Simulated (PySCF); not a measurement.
Saddle point of CH₅NO₂S, closed shell (CH₃NOS ([NH][C]([OH])[SH]) + H₂O → CH₃NOS ([NH2][C]([O])[SH]) + H₂O; bonds formed: H1–O7, N5–H6; bonds broken: H1–O2, H6–O7), PBE0-D4/def2-TZVP structure:

H1  (-1.261, 0.294, 0.339)
O2  (-0.295, 0.423, 1.053)
C3  (0.681, 0.102, 0.296)
S4  (2.310, 0.173, 0.974)
N5  (0.493, -0.269, -0.936)
H6  (-0.829, -0.200, -1.115)
O7  (-1.879, 0.074, -0.691)
H8  (1.901, 0.605, 2.176)
H9  (1.308, -0.493, -1.484)
H10  (-2.429, -0.710, -0.611)
(Å)

Energies are electronic, without zero-point energy. Barriers and step energies count from the start structure reached by relaxing down the imaginary mode; all methods use the PBE0-D4 structures, on which another method's saddle can fall below an end. Computed with PySCF 2.14 with density fitting (its default auxiliary sets; JK sets also for MP2 and CCSD(T)) (basis: def2-TZVPP, with def2-QZVPP for the basis limit); correlated methods freeze the cores. B3LYP uses VWN-RPA correlation. Extrapolation: Hartree–Fock as exp(−7.88 √X), correlation as X^−2.97.

```tsv
method	barrier (eV)	step energy (eV)
SPW92	-0.054	-0.436
PBE-D4	0.210	-0.538
r2SCAN-D4	0.258	-0.567
PBE0-D4	0.329	-0.549
B3LYP-D4	0.407	-0.577
BHLYP-D4	?	-0.594
wB97M-V	?	-0.541
HF	0.916	-0.683
MP2	?	-0.530
CCSD	0.575	-0.530
CCSD(T)	0.494	-0.510
```

Problem. Fill in the withheld barriers. (To be estimated.)

Solution. By the calculation: MP2 0.405; BHLYP-D4 0.559; wB97M-V 0.468 eV. Each is the energy of the saddle less that of the start structure, by the same method.

For comparison, the barrier by CCSD(T) at an estimated basis limit (MP2 extrapolated from triple and quadruple zeta, plus CCSD(T) − MP2 in triple zeta) is 0.499 eV.

The T1 diagnostic stays at or below 0.015.

Labels in which every atom is bracketed show which atoms are joined, not bond orders.

For scale, one of the runs: CCSD(T)/def2-TZVPP, 236 basis functions, launched by `OMP_NUM_THREADS=4 python run.py`. The run took 20 min on 4 CPU threads of an Arm Neoverse V2 (shared host), with 5.2 GiB of host memory at its peak.
